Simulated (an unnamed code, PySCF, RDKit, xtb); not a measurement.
**SiH3O+: a search for the lowest isomer**

Only the formula SiH3O+ is given (charge +1). Aim: find the structure of lowest free energy at 600 K, then its properties.

The funnel: GFN2-xTB relaxations, single points with a density functional, relaxations at PBE0-D3(BJ)/def2-SVP, harmonic vibrations, and a last energy at a higher level. All values are calculated.

7 further runs of the same task are left out: 7 set aside as unsound or not needed.

## (1) Candidates

All bonding patterns within simple valence rules are listed by program: one Lewis structure each, at most two rings and one unusual centre or charged pair. O–O, O–halogen and N–halogen bonds and N–N–N chains are not drawn. That gives 3 candidates.

```csv
label,SMILES,spin
c180,[OH2+][SiH],singlet
c480,O[SiH2+],singlet
c528,[OH2+][SiH],triplet
```

Candidates are built by distance geometry, with a force field where one applies, in up to four conformers (letters a to d). 10 starts with atoms placed at random are added, to find patterns that the rules miss.

## (2) Cheap relaxation of all starts

All 13 starts are relaxed the same way. One of them, c752 (atoms placed at random), in full:

start.xyz

```xyz
5
c752
O      1.044520     1.336460    -0.062720
Si     0.097190    -0.176340     1.403940
H      0.509360     1.370080     0.971930
H     -1.389810     0.593650     0.874140
H      1.823790     0.721070     0.049960
```

Started as:

```bash
$ xtb start.xyz --gfn 2 --opt --chrg 1
```

The log of the run, cut to the lines that bear on the results:

```text
* xtb version 6.7.1
[...]
          :  # basis functions                  17          :
[...]
          :  # electrons                        12          :
[...]
          :  Hamiltonian                  GFN2-xTB          :
[...]
          :  net charge                          1          :
          :  unpaired electrons                  0          :
[...]
   *** convergence criteria satisfied after 12 iterations ***
[...]
   *** GEOMETRY OPTIMIZATION CONVERGED AFTER 20 ITERATIONS ***
[...]
   *** convergence criteria satisfied after 3 iterations ***
[...]
         ::                     SUMMARY                     ::
         :::::::::::::::::::::::::::::::::::::::::::::::::::::
         :: total energy              -6.851425616559 Eh    ::
         :: gradient norm              0.000238997974 Eh/a0 ::
         :: HOMO-LUMO gap              2.645448143322 eV    ::
         ::.................................................::
         :: SCC energy                -6.891083999027 Eh    ::
         :: -> isotropic ES            0.114715100484 Eh    ::
         :: -> anisotropic ES         -0.004604455034 Eh    ::
         :: -> anisotropic XC         -0.011084553034 Eh    ::
         :: -> dispersion             -0.001047091289 Eh    ::
         :: repulsion energy           0.039658382468 Eh    ::
         :: add. restraining           0.000000000000 Eh    ::
         :: total charge               1.000000000000 e     ::
         :::::::::::::::::::::::::::::::::::::::::::::::::::::
[...]
         6        2.0000           -0.5791624             -15.7598 (HOMO)
         7                         -0.4819440             -13.1144 (LUMO)
[...]
          | TOTAL ENERGY               -6.851425616559 Eh   |
          | GRADIENT NORM               0.000238997974 Eh/α |
          | HOMO-LUMO GAP               2.645448143322 eV   |
           -------------------------------------------------
[...]
```

## (3) The minima found

13 of the 13 relaxations converged; 9 ended on a minimum already found. 4 distinct structures remain:

| label | start | SMILES after | spin | energy (kcal/mol) | note |
| --- | --- | --- | --- | --- | --- |
| c729 | random and drawn | [OH][SiH2] ‡ | singlet | 0.0 |  |
| c156 | random | [H][H].[OH][Si] ‡ | singlet | 39.8 | fell apart |
| c752 | random and drawn | [OH2+][SiH] | singlet | 47.8 |  |
| c528a | drawn | [OH2+][SiH] | triplet | 103.5 |  |

‡ marks the bonded skeleton alone, with all bonds drawn single: no Lewis structure was assigned that passes a check against the bond lengths.

GFN2-xTB has no spin polarisation, so it can't rank spin states and is rough for open shells.

## (4) Second filter: single points

A choice of the minima (the low ones first, few conformers of a pattern, up to a cap) and the lowest that fell apart get a single point at r2SCAN-D4/def2-SVP on the tight-binding geometry, and one at HF/STO-3G for comparison. The lowest singlets are also tried as triplets at the same geometry (label ending in t). The first, c729:

input.yaml

```yaml
crystal:
  periodic: [false, false, false]
  atoms:
    - {symbol: O, position_ang: [1.024330, 0.259847, -0.369053]}
    - {symbol: Si, position_ang: [-0.364057, -0.200477, 0.161042]}
    - {symbol: H, position_ang: [1.967940, 0.117683, -0.495800]}
    - {symbol: H, position_ang: [-1.351084, 0.810167, -0.147748]}
    - {symbol: H, position_ang: [-0.535179, -1.468089, 0.846568]}
basis:
  gaussian: {orbitals: def2-SVP}
hamiltonian: {xc: r2scan, dispersion: d4}
scf: {lower_state_search: "off"}
total_charge: 1
```

Started as:

```bash
$ dft run input.yaml --threads 1 --pin off --max-ram 2610MiB --events-out events.jsonl --progress --plain --runs-dir runs
```

The log of the run, cut to the lines that bear on the results:

```text
Warning: RAYON_NUM_THREADS=1 ignored (pool sized by the plan → 1); use --threads N
Functional definition: r2SCAN
  name "r2SCAN"
[...]
513 factors; their error is unknown
[...]
mean field -9959.47495573 eV, -366.0039538485 hartree, gradient 1.7e-6 eV, S^2 0.000000; 0 other end points of the search recorded, 0 dependent functions left out
reference -9959.47496353 eV, -366.0039541353 hartree; 12, 12 occupied and 35, 35 virtual orbitals, 513 factors
Total energy: -9959.48371417 eV, -366.0042757153 hartree
Checks for a lower state left out: stability, starts, cluster_reference, orbital_swaps, neighbouring_geometries, increment
```

Wall time 0.99 s (1 thread of Arm Neoverse V1, shared host).

Relative energies in kcal/mol, each column from its lowest structure that stays in one piece:

```csv
label,SMILES,spin,GFN2-xTB,HF/STO-3G,r2SCAN-D4/def2-SVP
c729,[OH][SiH2] ‡,singlet,0.0,13.1,0.0
c156,[H][H].[OH][Si] ‡,singlet,39.8,19.0,17.1
c752,[OH2+][SiH],singlet,47.8,0.0,20.0
c528a,[OH2+][SiH],triplet,103.5,36.6,53.3
c729t,[OH][SiH2] ‡,triplet,–,–,116.8
```

‡ marks the bonded skeleton alone, with all bonds drawn single: no Lewis structure was assigned that passes a check against the bond lengths.

## (5) Relaxing the best candidates

3 candidates are relaxed at PBE0-D3(BJ)/def2-SVP (chosen among the lowest in one piece, with other spins of them). The first, c729:

input.py

```python
from pyscf import gto, dft
from pyscf.geomopt.geometric_solver import kernel as optimise

molecule = gto.M(
    atom='''
O      1.024330     0.259847    -0.369053
Si    -0.364057    -0.200477     0.161042
H      1.967940     0.117683    -0.495800
H     -1.351084     0.810167    -0.147748
H     -0.535179    -1.468089     0.846568
''',
    verbose=3,
    basis='def2-svp',
    charge=1,
    max_memory=1860,
)

mf = dft.RKS(molecule)
mf.xc = 'pbe0'
mf = mf.density_fit(auxbasis='def2-universal-jkfit')
mf.conv_tol = 1e-10
mf.grids.level = 4
mf.max_cycle = 100
mf.disp = 'd3bj'
converged, mol_eq = optimise(mf, maxsteps=100, convergence_set='GAU_TIGHT')
print('converged:', converged)
print(mol_eq.tostring())

mf.reset(mol_eq)
molecule = mol_eq
mf.kernel()
if not mf.converged:
    mf = mf.newton().run(mf.mo_coeff, mf.mo_occ)
e_final = mf.e_tot
print(f'total energy: {e_final:.8f} hartree')
```

Started as:

```bash
$ OMP_NUM_THREADS=1 python input.py
```

The log of the run:

```text
#|     Arguments passed to driver run_optimizer():      |#
convergence_set           GAU_TIGHT
maxiter                   100
----------------------------------------------------------
Custom engine selected.
Bonds will be generated from interatomic distances less than 1.20 times sum of covalent radii
15 internal coordinates being used (instead of 15 Cartesians)
Internal coordinate system (atoms numbered from 1):
Distance 1-2
Distance 1-3
Distance 2-4
Distance 2-5
Angle 2-1-3
Angle 1-2-5
Angle 4-2-5
Out-of-Plane 2-1-4-5
Dihedral 3-1-2-4
Dihedral 3-1-2-5
Translation-X 1-5
Translation-Y 1-5
Translation-Z 1-5
Rotation-A 1-5
Rotation-B 1-5
Rotation-C 1-5
> ===== Optimization Info: ====
> Job type: Energy minimization
> Maximum number of optimization cycles: 100
> Initial / maximum trust radius (Angstrom): 0.100 / 0.300
> Convergence Criteria:
> Will converge when all 5 criteria are reached:
>  |Delta-E| < 1.00e-06
>  RMS-Grad  < 1.00e-05
>  Max-Grad  < 1.50e-05
>  RMS-Disp  < 4.00e-05
>  Max-Disp  < 6.00e-05
> === End Optimization Info ===

Geometry optimization cycle 1
Cartesian coordinates (Angstrom)
 Atom        New coordinates             dX        dY        dZ
   O   1.024330   0.259847  -0.369053    0.000000  0.000000  0.000000
  Si  -0.364057  -0.200477   0.161042    0.000000  0.000000 -0.000000
   H   1.967940   0.117683  -0.495800   -0.000000  0.000000  0.000000
   H  -1.351084   0.810167  -0.147748    0.000000  0.000000  0.000000
   H  -0.535179  -1.468089   0.846568    0.000000  0.000000  0.000000

WARN: Mole.unit (angstrom) is changed to Bohr

converged SCF energy = -365.867018150033
--------------- DFRKS_Scanner gradients ---------------
         x                y                z
0 O    -0.0101980104    -0.0059389155     0.0051786570
1 Si    -0.0008219443    -0.0022415383     0.0013363645
2 H    -0.0025158196     0.0038570776    -0.0014384393
3 H     0.0113458847    -0.0038527994    -0.0004326603
4 H     0.0022021261     0.0081616451    -0.0046533725
----------------------------------------------
cycle 1: E = -365.86701815  dE = -365.867  norm(grad) = 0.0208261
Step    0 : Gradient = 9.314e-03/1.289e-02 (rms/max) Energy = -365.8670181500
Hessian Eigenvalues: 2.30000e-02 3.09725e-02 5.00000e-02 ... 1.94766e-01 5.49095e-01 6.08114e-01

Geometry optimization cycle 2
Cartesian coordinates (Angstrom)
 Atom        New coordinates             dX        dY        dZ
   O   1.073539   0.261409  -0.380045    0.049209  0.001562 -0.010992
  Si  -0.358087  -0.130074   0.123628    0.005970  0.070403 -0.037414
   H   2.008591   0.035783  -0.462157    0.040651 -0.081900  0.033643
   H  -1.494340   0.781419  -0.102513   -0.143256 -0.028748  0.045235
   H  -0.488400  -1.428638   0.816596    0.046779  0.039451 -0.029972
converged SCF energy = -365.867688576403
--------------- DFRKS_Scanner gradients ---------------
         x                y                z
0 O     0.0040758264    -0.0099072956     0.0042055046
1 Si    -0.0023576521     0.0105068340    -0.0049015352
2 H     0.0000688641     0.0028128353    -0.0014500264
3 H    -0.0038488734    -0.0024975099     0.0021026302
4 H     0.0020515229    -0.0009203626     0.0000432073
----------------------------------------------
cycle 2: E = -365.867688576  dE = -0.000670426  norm(grad) = 0.0176912
Step    1 : Displace = 9.640e-02/1.527e-01 (rms/max) Trust = 1.000e-01 (=) Grad = 7.912e-03/1.183e-02 (rms/max) E (change) = -365.8676885764 (-6.704e-04) Quality = 0.298
Hessian Eigenvalues: 2.30000e-02 3.09725e-02 4.99999e-02 ... 3.39580e-01 5.47943e-01 6.00715e-01

Geometry optimization cycle 3
Cartesian coordinates (Angstrom)
 Atom        New coordinates             dX        dY        dZ
   O   1.055414   0.280278  -0.385749   -0.018125  0.018869 -0.005703
  Si  -0.353444  -0.164927   0.140645    0.004643 -0.034853  0.017016
   H   1.992917   0.064096  -0.473295   -0.015674  0.028313 -0.011139
   H  -1.438024   0.801370  -0.124675    0.056316  0.019951 -0.022162
   H  -0.515330  -1.460623   0.838667   -0.026931 -0.031985  0.022071
converged SCF energy = -365.868775083521
--------------- DFRKS_Scanner gradients ---------------
         x                y                z
0 O     0.0001548526    -0.0057611441     0.0029033731
1 Si     0.0011543190     0.0030306585    -0.0017994392
2 H     0.0002377395     0.0031325174    -0.0016512941
3 H    -0.0017677207     0.0013032642    -0.0002911985
4 H     0.0002266476    -0.0017208455     0.0008338876
----------------------------------------------
cycle 3: E = -365.868775084  dE = -0.00108651  norm(grad) = 0.00875282
Step    2 : Displace = 4.407e-02/6.348e-02 (rms/max) Trust = 1.000e-01 (=) Grad = 3.914e-03/6.453e-03 (rms/max) E (change) = -365.8687750835 (-1.087e-03) Quality = 1.169
Hessian Eigenvalues: 2.29999e-02 3.09725e-02 4.99996e-02 ... 3.51006e-01 5.48056e-01 6.05040e-01

[... 8 lines left out ...]
converged SCF energy = -365.869145581737
[... 20 lines left out ...]
converged SCF energy = -365.869634067232
[... 20 lines left out ...]
converged SCF energy = -365.869862969119
[... 20 lines left out ...]
converged SCF energy = -365.869926508796
[... 20 lines left out ...]
converged SCF energy = -365.869939604344
[... 20 lines left out ...]
converged SCF energy = -365.869939860363
[... 20 lines left out ...]
converged SCF energy = -365.86993988134
[... 6 lines left out ...]
4 H     0.0000206219    -0.0000065909    -0.0000159029
----------------------------------------------
cycle 10: E = -365.869939881  dE = -2.09773e-08  norm(grad) = 6.91102e-05
Step    9 : Displace = 5.312e-04/6.979e-04 (rms/max) Trust = 3.000e-01 (=) Grad = 3.091e-05/5.281e-05 (rms/max) E (change) = -365.8699398813 (-2.098e-08) Quality = 0.192
Hessian Eigenvalues: 2.30429e-02 3.64978e-02 4.00945e-02 ... 3.29888e-01 5.47856e-01 5.86490e-01

Geometry optimization cycle 11
Cartesian coordinates (Angstrom)
 Atom        New coordinates             dX        dY        dZ
   O   1.049259   0.365714  -0.425107   -0.000091  0.000094  0.000089
  Si  -0.343865  -0.145126   0.130016   -0.000090 -0.000127 -0.000107
   H   1.930950  -0.038633  -0.404427   -0.000102  0.000067  0.000271
   H  -1.452763   0.788996  -0.114179   -0.000130 -0.000078  0.000260
   H  -0.449925  -1.446448   0.818256   -0.000218  0.000032  0.000174
converged SCF energy = -365.869939909028
--------------- DFRKS_Scanner gradients ---------------
         x                y                z
0 O     0.0000046718    -0.0000023994    -0.0000051607
1 Si    -0.0000082127    -0.0000013888     0.0000024994
2 H     0.0000027353    -0.0000008515    -0.0000067970
3 H     0.0000082547     0.0000032273    -0.0000065714
4 H     0.0000093404     0.0000018803    -0.0000022055
----------------------------------------------
cycle 11: E = -365.869939909  dE = -2.76881e-08  norm(grad) = 2.00407e-05
Step   10 : Displace = 1.622e-04/2.576e-04 (rms/max) Trust = 2.656e-04 (-) Grad = 8.962e-06/1.103e-05 (rms/max) E (change) = -365.8699399090 (-2.769e-08) Quality = 1.129
Hessian Eigenvalues: 2.29603e-02 2.42056e-02 4.02883e-02 ... 3.28997e-01 5.47832e-01 5.86774e-01

Geometry optimization cycle 12
Cartesian coordinates (Angstrom)
 Atom        New coordinates             dX        dY        dZ
   O   1.048941   0.365822  -0.424673   -0.000318  0.000108  0.000435
  Si  -0.344192  -0.145222   0.130244   -0.000327 -0.000096  0.000228
   H   1.930646  -0.038493  -0.403876   -0.000304  0.000140  0.000551
   H  -1.453143   0.788873  -0.113804   -0.000380 -0.000123  0.000375
   H  -0.450300  -1.446522   0.818519   -0.000375 -0.000073  0.000263
converged SCF energy = -365.869939911403
--------------- DFRKS_Scanner gradients ---------------
         x                y                z
0 O     0.0000023791     0.0000048445    -0.0000048268
1 Si     0.0000004431    -0.0000112716    -0.0000135577
2 H     0.0000027314    -0.0000023840    -0.0000042498
3 H     0.0000076636     0.0000036004     0.0000006749
4 H     0.0000036592     0.0000057795     0.0000037450
----------------------------------------------
cycle 12: E = -365.869939911  dE = -2.37441e-09  norm(grad) = 2.29707e-05
Step   11 : Displace = 7.397e-05/1.131e-04 (rms/max) Trust = 3.756e-04 (+) Grad = 1.027e-05/1.764e-05 (rms/max) E (change) = -365.8699399114 (-2.374e-09) Quality = 0.162
Hessian Eigenvalues: 3.35343e-03 2.30505e-02 4.03545e-02 ... 3.26601e-01 5.47832e-01 5.87129e-01

Geometry optimization cycle 13
Cartesian coordinates (Angstrom)
 Atom        New coordinates             dX        dY        dZ
   O   1.048567   0.365924  -0.424125   -0.000374  0.000102  0.000547
  Si  -0.344579  -0.145277   0.130608   -0.000387 -0.000055  0.000364
   H   1.930295  -0.038342  -0.403264   -0.000352  0.000151  0.000612
   H  -1.453620   0.788723  -0.113412   -0.000477 -0.000150  0.000392
   H  -0.450721  -1.446628   0.818787   -0.000422 -0.000106  0.000267
converged SCF energy = -365.869939912614
--------------- DFRKS_Scanner gradients ---------------
         x                y                z
0 O     0.0000015517     0.0000060979    -0.0000048371
1 Si     0.0000084430    -0.0000103883    -0.0000181384
2 H     0.0000028814    -0.0000030570    -0.0000036710
3 H     0.0000045234     0.0000018919     0.0000031579
4 H    -0.0000004460     0.0000061038     0.0000052945
----------------------------------------------
cycle 13: E = -365.869939913  dE = -1.21156e-09  norm(grad) = 2.64918e-05
Step   12 : Displace = 3.602e-05/4.830e-05 (rms/max) Trust = 3.698e-05 (-) Grad = 1.185e-05/2.254e-05 (rms/max) E (change) = -365.8699399126 (-1.212e-09) Quality = 0.044
Hessian Eigenvalues: 4.66420e-04 2.30412e-02 4.01282e-02 ... 3.66271e-01 5.48094e-01 5.86832e-01

Geometry optimization cycle 14
Cartesian coordinates (Angstrom)
 Atom        New coordinates             dX        dY        dZ
   O   1.048527   0.365928  -0.424060   -0.000039  0.000004  0.000066
  Si  -0.344624  -0.145267   0.130666   -0.000044  0.000011  0.000058
   H   1.930256  -0.038335  -0.403204   -0.000038  0.000007  0.000060
   H  -1.453682   0.788708  -0.113381   -0.000062 -0.000015  0.000031
   H  -0.450752  -1.446642   0.818803   -0.000031 -0.000014  0.000016
converged SCF energy = -365.869939913564
--------------- DFRKS_Scanner gradients ---------------
         x                y                z
0 O     0.0000027391     0.0000032729    -0.0000044465
1 Si     0.0000095453    -0.0000065541    -0.0000161000
2 H     0.0000013556    -0.0000022696    -0.0000041243
3 H     0.0000032121     0.0000014072     0.0000021016
4 H     0.0000001048     0.0000047896     0.0000043766
----------------------------------------------
cycle 14: E = -365.869939914  dE = -9.49626e-10  norm(grad) = 2.26734e-05
Step   13 : Displace = 1.578e-05/2.454e-05 (rms/max) Trust = 1.801e-05 (-) Grad = 1.014e-05/1.983e-05 (rms/max) E (change) = -365.8699399136 (-9.496e-10) Quality = 0.219
Hessian Eigenvalues: 3.92791e-04 2.30447e-02 4.00254e-02 ... 4.17411e-01 5.60783e-01 5.87205e-01

Geometry optimization cycle 15
Cartesian coordinates (Angstrom)
 Atom        New coordinates             dX        dY        dZ
   O   1.048483   0.365932  -0.423993   -0.000044  0.000004  0.000066
  Si  -0.344672  -0.145262   0.130727   -0.000049  0.000005  0.000061
   H   1.930217  -0.038324  -0.403145   -0.000039  0.000011  0.000059
   H  -1.453735   0.788699  -0.113355   -0.000053 -0.000010  0.000027
   H  -0.450783  -1.446661   0.818822   -0.000030 -0.000019  0.000019
converged SCF energy = -365.869939914166
--------------- DFRKS_Scanner gradients ---------------
         x                y                z
0 O     0.0000026763     0.0000037135    -0.0000054223
1 Si     0.0000051386    -0.0000051000    -0.0000119627
2 H     0.0000044490    -0.0000032570    -0.0000045877
3 H     0.0000033652     0.0000010744     0.0000007545
4 H     0.0000013305     0.0000042153     0.0000030270
----------------------------------------------
cycle 15: E = -365.869939914  dE = -6.02313e-10  norm(grad) = 1.8414e-05
Step   14 : Displace = 1.439e-05/2.302e-05 (rms/max) Trust = 7.890e-06 (-) Grad = 8.235e-06/1.398e-05 (rms/max) E (change) = -365.8699399142 (-6.023e-10) Quality = 0.141
Hessian Eigenvalues: 3.92791e-04 2.30447e-02 4.00254e-02 ... 4.17411e-01 5.60783e-01 5.87205e-01
Converged! =D

converged: True
O           1.04848309        0.36593227       -0.42399333
Si         -0.34467219       -0.14526175        0.13072675
H           1.93021667       -0.03832380       -0.40314461
H          -1.45373529        0.78869854       -0.11335452
H          -0.45078258       -1.44666068        0.81882179
converged SCF energy = -365.869939914164
total energy: -365.86993991 hartree
```

Energy change by step (eV): 0.0000, -0.0182, -0.0478, -0.0579, -0.0712, -0.0774, -0.0791, -0.0795, -0.0795, -0.0795, -0.0795, -0.0795, -0.0795, -0.0795, -0.0795.

After the run. Bond lengths: O1–Si2 1.584 Å, O1–H3 0.970 Å, Si2–H4 1.470 Å, Si2–H5 1.476 Å. Angles: O1–Si2–H4 113.6°, O1–Si2–H5 120.7°, Si2–O1–H3 131.1°, H4–Si2–H5 125.7°.

## (6) Ranking at PBE0-D3(BJ)/def2-SVP

```csv
label,spin,r2SCAN-D4/def2-SVP (kcal/mol),"PBE0-D3(BJ)/def2-SVP, relaxed (kcal/mol)"
c729,singlet,0.0,0.0
c752,singlet,20.0,17.2
c528a,triplet,53.3,54.3
```

c729: Bond lengths: O1–Si2 1.584 Å, O1–H3 0.970 Å, Si2–H4 1.470 Å, Si2–H5 1.476 Å. Angles: O1–Si2–H4 113.6°, O1–Si2–H5 120.7°, Si2–O1–H3 131.1°, H4–Si2–H5 125.7°.

c752: Bond lengths: O1–Si2 1.892 Å, O1–H3 0.976 Å, Si2–H4 1.520 Å, O1–H5 0.976 Å. Angles: O1–Si2–H4 86.5°, Si2–O1–H3 127.1°, Si2–O1–H5 122.9°, H3–O1–H5 110.0°.

c528a: Bond lengths: O1–Si2 1.851 Å, O1–H3 0.976 Å, O1–H4 0.976 Å, Si2–H5 1.502 Å. Angles: O1–Si2–H5 107.8°, Si2–O1–H3 124.4°, Si2–O1–H4 124.4°, H3–O1–H4 110.6°.

(Part 1 of 2 ends here.)
